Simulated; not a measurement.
One start relaxed at several levels (unnamed code in def2-TZVP; correlated levels with the program's default frozen cores; PBE unrestricted, r2SCAN unrestricted, B3LYP (VWN5) unrestricted, PBE0 unrestricted, CCSD(T) unrestricted): C2H2, multiplicity 1.

```xyz
4

C     -0.5157     0.0540    -0.2741
C      0.5338    -0.0454     0.2694
H     -1.4751     0.1627    -0.7634
H      1.4570    -0.1713     0.7681
```
Charge 0, spin multiplicity 1.

CCSD(T) started from a stationary point reached with PBE0/def2-TZVP. Bonds are judged by distance (1.2 times the sum of covalent radii, 1.32 for bridging hydrogen, 1.5 where pieces are held stiffly; atoms across a flat four-ring of two O, N, S or halogen bridges, and doubly bridged s-block atoms, are not joined).

```json
[
 {"level": "PBE", "first stationary point": "minimum", "lowering from it (kcal/mol)": "0.0", "final structure": "same bonds", "point group": "D∞h", "C–C bonds (Å)": "1.208", "C–H bonds (Å)": "1.071", "lowest mode (cm⁻¹)": "547", "rough cost (core-s, shared machine)": "30"},
 {"level": "r2SCAN", "first stationary point": "minimum", "lowering from it (kcal/mol)": "0.0", "final structure": "same bonds", "point group": "D∞h", "C–C bonds (Å)": "1.199", "C–H bonds (Å)": "1.064", "lowest mode (cm⁻¹)": "603", "rough cost (core-s, shared machine)": "50"},
 {"level": "B3LYP (VWN5)", "first stationary point": "minimum", "lowering from it (kcal/mol)": "0.0", "final structure": "same bonds", "point group": "D∞h", "C–C bonds (Å)": "1.197", "C–H bonds (Å)": "1.063", "lowest mode (cm⁻¹)": "619", "rough cost (core-s, shared machine)": "40"},
 {"level": "PBE0", "first stationary point": "minimum", "lowering from it (kcal/mol)": "0.0", "final structure": "same bonds", "point group": "D∞h", "C–C bonds (Å)": "1.197", "C–H bonds (Å)": "1.065", "lowest mode (cm⁻¹)": "636", "rough cost (core-s, shared machine)": "40"},
 {"level": "CCSD(T)", "first stationary point": "minimum", "lowering from it (kcal/mol)": "0.0", "final structure": "same bonds", "point group": "D∞h", "C–C bonds (Å)": "?", "C–H bonds (Å)": "?", "lowest mode (cm⁻¹)": "?", "rough cost (core-s, shared machine)": "600 (from a pre-relaxed start)"}
]
```

Estimate the withheld CCSD(T) entries.


- CCSD(T), C–C bonds (Å): 1.210
- CCSD(T), C–H bonds (Å): 1.066
- CCSD(T), lowest mode (cm⁻¹): 556

No other multiplicity that converged ends lower.
PBE, r2SCAN, B3LYP (VWN5), PBE0: At the end point <S²> = 0.00.
CCSD(T): At the end point <S²> of the reference = 0.00.
